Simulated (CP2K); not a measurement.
# HF/STO-3G run of C3H3NO (oxazole)

Aim: the energy change on altering one bond length of C3H3NO (oxazole) at HF/STO-3G, from 2 runs. 

The results are computed with CP2K 2026.2.

2 further runs of the same task are left out: 2 set aside as unsound or not needed.

**1. The molecule**

C3H3NO: 8 atoms, total charge 0, spin state singlet. SMILES: `c1cocn1`. The coordinates come from a PBE0-D4/def2-TZVP relaxation.

Bond lengths: C1–C2 1.348 Å, C2–O3 1.358 Å, O3–C4 1.344 Å, C1–N5 1.382 Å, C4–N5 1.285 Å, C1–H6 1.078 Å, C2–H7 1.076 Å, C4–H8 1.079 Å. Some angles: C1–C2–O3 107.9°, C2–C1–N5 109.0°, C2–O3–C4 104.3°, O3–C4–N5 114.7°, C1–N5–C4 104.2°, C1–C2–H7 135.2°, O3–C2–H7 117.0°, C2–C1–H6 129.0°, N5–C1–H6 122.1°, O3–C4–H8 116.9°.

**2. A single-point energy at HF/STO-3G**

calc.inp

```
&GLOBAL
  PROJECT_NAME calc
  RUN_TYPE ENERGY
  PRINT_LEVEL MEDIUM
&END GLOBAL
&FORCE_EVAL
  METHOD QS
  &DFT
    BASIS_SET_FILE_NAME ./sto_3g.basis
    POTENTIAL_FILE_NAME POTENTIAL
    &QS
      METHOD GAPW
      EPS_DEFAULT 1.0E-10
    &END QS
    &MGRID
      CUTOFF 280
      REL_CUTOFF 50
      NGRIDS 4
    &END MGRID
    &POISSON
      PERIODIC NONE
      POISSON_SOLVER MULTIPOLE
    &END POISSON
    &SCF
      SCF_GUESS ATOMIC
      EPS_SCF 1.0E-07
      MAX_SCF 100
      ADDED_MOS 10
      &DIAGONALIZATION
        ALGORITHM STANDARD
      &END DIAGONALIZATION
      &MIXING
        METHOD DIRECT_P_MIXING
        ALPHA 0.4
      &END MIXING
    &END SCF
    &XC
      &XC_FUNCTIONAL NONE
      &END XC_FUNCTIONAL
      &HF
        FRACTION 1
        &SCREENING
          EPS_SCHWARZ 1.0E-10
        &END SCREENING
        &MEMORY
          MAX_MEMORY 1050
        &END MEMORY
      &END HF
    &END XC
    &PRINT
      &MOMENTS
        PERIODIC F
        REFERENCE COM
        MAX_MOMENT 1
      &END MOMENTS
      &MO ON
        ENERGIES T
        OCCUPATION_NUMBERS T
        NDIGITS 6
        &EACH
          QS_SCF 0
        &END EACH
        ADD_LAST NUMERIC
      &END MO
      &LOWDIN ON
      &END LOWDIN
      &HIRSHFELD OFF
      &END HIRSHFELD
    &END PRINT
  &END DFT
  &SUBSYS
    &CELL
      ABC 10.4 10.7 8.5
      PERIODIC NONE
    &END CELL
    &COORD
      UNIT bohr
      C     -0.1169740     1.7566894     0.7475757
      C      1.8961512     0.3709532     0.0266451
      O      1.0272551    -1.8727186    -0.8685181
      C     -1.4970410    -1.7092573    -0.6334362
      N     -2.2943165     0.3834254     0.3076474
      H     -0.1630834     3.6299749     1.5461739
      H      3.9100323     0.6523335     0.0137950
      H     -2.5874130    -3.3194929    -1.2455185
    &END COORD
    &TOPOLOGY
      &CENTER_COORDINATES
      &END CENTER_COORDINATES
    &END TOPOLOGY
    &KIND C
      BASIS_SET STO-3G
      POTENTIAL ALL
      LEBEDEV_GRID 194
      RADIAL_GRID 100
    &END KIND
    &KIND O
      BASIS_SET STO-3G
      POTENTIAL ALL
      LEBEDEV_GRID 194
      RADIAL_GRID 100
    &END KIND
    &KIND N
      BASIS_SET STO-3G
      POTENTIAL ALL
      LEBEDEV_GRID 194
      RADIAL_GRID 100
    &END KIND
    &KIND H
      BASIS_SET STO-3G
      POTENTIAL ALL
      LEBEDEV_GRID 194
      RADIAL_GRID 100
    &END KIND
  &END SUBSYS
&END FORCE_EVAL
```

Run with:

```sh
$ OMP_NUM_THREADS=1 cp2k.psmp -i calc.inp -o calc.out
```

Log:

```text
CP2K| version string:                                       CP2K version 2026.2
[...]
 GLOBAL| Method name                                                        CP2K
[...]
 GLOBAL| Run type                                                         ENERGY
[...]
 DFT| Spin restricted Kohn-Sham (RKS) calculation                            RKS
 DFT| Multiplicity                                                             1
[...]
 DFT| Charge                                                                   0
[...]
 QS| Method:                                                                GAPW
[...]
 QS| Density cutoff [a.u.]:                                                140.0
[...]
 QS| Relative density cutoff [a.u.]:                                        25.0
[...]
                             - Atoms:                                          8
[...]
                             - Spherical basis functions:                     28
[...]
 Number of electrons:                                                         36
[...]
     1 P_Mix/Diag. 0.40E+00    0.8     1.21654948      -241.8910667921 -2.42E+02
[...]
    19 DIIS/Diag.  0.90E-07    0.2     0.00000006      -241.5111448630  1.14E-13
  *** SCF run converged in    19 steps ***
[...]
  Overlap energy of the core charge distribution:               0.00000867163425
  Self energy of the core charge distribution:               -212.27935870481494
  Core Hamiltonian energy:                                    -31.85075387791179
  Hartree energy:                                              74.97196544602681
  Exchange-correlation energy:                                  0.00000000000000
  Hartree-Fock Exchange energy:                               -31.57025338236942
[...]
                     Mulliken Population Analysis
 #  Atom  Element  Kind  Atomic population                           Net charge
       1     C        1          6.019707                             -0.019707
       2     C        1          5.958898                              0.041102
       3     O        2          8.198699                             -0.198699
       4     C        1          5.839572                              0.160428
       5     N        3          7.267590                             -0.267590
       6     H        4          0.913857                              0.086143
       7     H        4          0.903508                              0.096492
       8     H        4          0.898169                              0.101831
 # Total charge                             36.000000                 -0.000000
[...]
  Dipole moment [Debye]
    X=  0.1542177E+01 Y= -0.2846964E+00 Z= -0.2230782E+00  Total=      1.5840220
 ENERGY| Total FORCE_EVAL ( QS ) energy [hartree]           -241.511144863022594
[...]
```

Wall time 5.7 s (1 thread of Arm Neoverse V1, shared host); peak memory 0.49 GiB.

**3. The distorted shape, same level**

job.inp

```
&GLOBAL
 PROJECT_NAME job
 RUN_TYPE ENERGY
 PRINT_LEVEL MEDIUM
&END GLOBAL

&FORCE_EVAL
 METHOD QS
 &DFT
  BASIS_SET_FILE_NAME ./sto_3g.basis
  POTENTIAL_FILE_NAME POTENTIAL
  CHARGE 0
  MULTIPLICITY 1
  &QS
   METHOD GAPW
   EPS_DEFAULT 1.0E-10
  &END QS
  &MGRID
   CUTOFF 280
   REL_CUTOFF 50
   NGRIDS 4
  &END MGRID
  &POISSON
   PERIODIC NONE
   POISSON_SOLVER MULTIPOLE
  &END POISSON
  ! SCF settings
  &SCF
   SCF_GUESS ATOMIC
   EPS_SCF 1.0E-07
   MAX_SCF 100
   ADDED_MOS 3
   &DIAGONALIZATION
    ALGORITHM STANDARD
   &END DIAGONALIZATION
   &MIXING
    METHOD DIRECT_P_MIXING
    ALPHA 0.4
   &END MIXING
  &END SCF
  &XC
   &XC_FUNCTIONAL NONE
   &END XC_FUNCTIONAL
   &HF
    FRACTION 1
    &SCREENING
     EPS_SCHWARZ 1.0E-10
     SCREEN_ON_INITIAL_P F
    &END SCREENING
    &INTERACTION_POTENTIAL
     POTENTIAL_TYPE COULOMB
    &END INTERACTION_POTENTIAL
    &MEMORY
     MAX_MEMORY 1050
    &END MEMORY
   &END HF
  &END XC
  &PRINT
   &MOMENTS
    PERIODIC F
    REFERENCE COM
    MAX_MOMENT 1
   &END MOMENTS
   &MO ON
    ENERGIES T
    OCCUPATION_NUMBERS T
    NDIGITS 6
    &EACH
     QS_SCF 0
    &END EACH
    ADD_LAST NUMERIC
   &END MO
   &LOWDIN ON
   &END LOWDIN
   &HIRSHFELD OFF
   &END HIRSHFELD
   &MO_MOLDEN ON
    NDIGITS 8
   &END MO_MOLDEN
  &END PRINT
 &END DFT
 &SUBSYS
  &CELL
   ABC [angstrom] 10.4 11.5 8.8
   PERIODIC NONE
  &END CELL
  &COORD
   C      4.788150     6.200936     4.547013
   C      5.853450     5.467636     4.165513
   O      5.393650     4.280336     3.691813
   C      4.057850     4.366836     3.816213
   N      3.635950     5.474236     4.314213
   H      4.744230     7.985264     5.307687
   H      6.919150     5.616537     4.158713
   H      3.480850     3.514736     3.492313
  &END COORD
  &KIND C
   BASIS_SET STO-3G
   POTENTIAL ALL
   LEBEDEV_GRID 194
   RADIAL_GRID 100
  &END KIND
  &KIND O
   BASIS_SET STO-3G
   POTENTIAL ALL
   LEBEDEV_GRID 194
   RADIAL_GRID 100
  &END KIND
  &KIND N
   BASIS_SET STO-3G
   POTENTIAL ALL
   LEBEDEV_GRID 194
   RADIAL_GRID 100
  &END KIND
  &KIND H
   BASIS_SET STO-3G
   POTENTIAL ALL
   LEBEDEV_GRID 194
   RADIAL_GRID 100
  &END KIND
 &END SUBSYS
&END FORCE_EVAL
```

Run with:

```sh
$ OMP_NUM_THREADS=1 cp2k.psmp job.inp > job.out
```

Log:

```text
CP2K| version string:                                       CP2K version 2026.2
[...]
 GLOBAL| Method name                                                        CP2K
[...]
 GLOBAL| Run type                                                         ENERGY
[...]
 DFT| Spin restricted Kohn-Sham (RKS) calculation                            RKS
 DFT| Multiplicity                                                             1
[...]
 DFT| Charge                                                                   0
[...]
 QS| Method:                                                                GAPW
[...]
 QS| Density cutoff [a.u.]:                                                140.0
[...]
 QS| Relative density cutoff [a.u.]:                                        25.0
[...]
                             - Atoms:                                          8
[...]
                             - Spherical basis functions:                     28
[...]
 Number of electrons:                                                         36
[...]
     1 P_Mix/Diag. 0.40E+00    0.8     1.22585810      -241.5761051446 -2.42E+02
[...]
    19 DIIS/Diag.  0.16E-06    0.2     0.00000008      -241.2891171167 -3.69E-13
  *** SCF run converged in    19 steps ***
[...]
  Overlap energy of the core charge distribution:               0.00000747341172
  Self energy of the core charge distribution:               -212.27935870481494
  Core Hamiltonian energy:                                    -31.91605722825798
  Hartree energy:                                              75.09905222328665
  Exchange-correlation energy:                                  0.00000000000000
  Hartree-Fock Exchange energy:                               -31.40495397231274
[...]
                     Mulliken Population Analysis
 #  Atom  Element  Kind  Atomic population                           Net charge
       1     C        1          5.956419                              0.043581
       2     C        1          5.980207                              0.019793
       3     O        2          8.196760                             -0.196760
       4     C        1          5.835718                              0.164282
       5     N        3          7.275588                             -0.275588
       6     H        4          0.954817                              0.045183
       7     H        4          0.904300                              0.095700
       8     H        4          0.896191                              0.103809
 # Total charge                             36.000000                 -0.000000
[...]
  Dipole moment [Debye]
    X=  0.1401867E+01 Y= -0.1242002E+00 Z= -0.1457902E+00  Total=      1.4148892
 ENERGY| Total FORCE_EVAL ( QS ) energy [hartree]           -241.289117116670297
[...]
```

Wall time 6.3 s (1 thread of Arm Neoverse V1, shared host); peak memory 0.53 GiB.

**4. What came out**

At HF/STO-3G:

```
                                                         quantity          value
                                        first shape: total energy  -241.51114 Eh
                                       first shape: dipole moment         1.58 D
                                         first shape: HOMO energy       -8.23 eV
                                         first shape: LUMO energy        7.30 eV
                                       first shape: HOMO–LUMO gap       15.53 eV
                                    distorted shape: total energy  -241.28912 Eh
                                   distorted shape: dipole moment         1.41 D
                                     distorted shape: HOMO energy       -8.14 eV
                                     distorted shape: LUMO energy        4.87 eV
                                   distorted shape: HOMO–LUMO gap       13.01 eV
energy change with the C1–H6 bond stretched from 1.078 to 1.940 Å       6.042 eV
```

**Reading.** With the C1–H6 bond stretched from 1.078 to 1.940 Å the energy rises by 6.04 eV (583 kJ/mol). The first shape isn't relaxed at this level, so the change isn't measured from a minimum. A restricted reference can't describe the breaking bond well at this length. The minimal basis adds a large error of its own.
